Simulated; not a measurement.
Reactions of CH₆N₂O, SMILES `NC(N)O`.

Isolated molecules relaxed with PBE0-D4/def2-TZVP; ΔE leaves out vibrations. CCSD(T)/CBS is the MP2 limit (def2-TZVPP, def2-QZVPP) plus CCSD(T) − MP2 in def2-TZVPP, frozen cores. This one scheme is used for every species, atoms too. DFT in def2-TZVPP. B3LYP here is the variant with VWN-RPA as its local correlation; programs differ in this. Open shells (•) are unrestricted, without spin–orbit coupling. Spin–orbit coupling would lower the free atoms: a little for C, O. One conformer a species, not always the lowest.

| reaction | HF/CBS(def2) (kJ/mol) | B3LYP-D4 (kJ/mol) | r2SCAN-D4 (kJ/mol) | PBE0-D4 (kJ/mol) |
| --- | --- | --- | --- | --- |
| `NC(N)O` + CH₃OH → `COC(N)N` + H₂O | -10 | -17 | -17 | -16 |
| `NC(N)O` + CH₃NH₂ → `CNC(N)O` + NH₃ | -12 | -18 | -19 | -18 |
| `NC(N)O` + NH₃ → `NC(N)N` + H₂O | 11 | 8 | 10 | 6 |
| `NC(N)O` → C• + 6 H• + 2 N• + O• | 2379 | 3616 | 3586 | 3607 |
| `NC(N)O` + CH₃OH → `COC(N)O` + NH₃ | -22 | -23 | -25 | -21 |
| `NC(N)O` + H₂O → `NC(O)O` + NH₃ | -17 | -13 | -15 | -12 |

(1) Give the CCSD(T)/CBS values in the same order. (Best estimate.)

Largest T1 diagnostic: 0.011, for `COC(N)O`.

## Answers

(1) The calculation gave: -20, -20, 2, 3608, -21, -8 kJ/mol.

Wall times of runs on species here (3 to 13 atoms): PBE0-D4/def2-TZVPP single point (10 runs), 0.2 to 2.9 s each; CCSD(T)/def2-TZVPP single point (10 runs), 0.3 s to 2.2 min each. They ran on 2 to 4 threads of various AMD EPYC, Arm Neoverse and Intel Xeon processors (where recorded). Some hosts were shared with other jobs. The program was a development build.
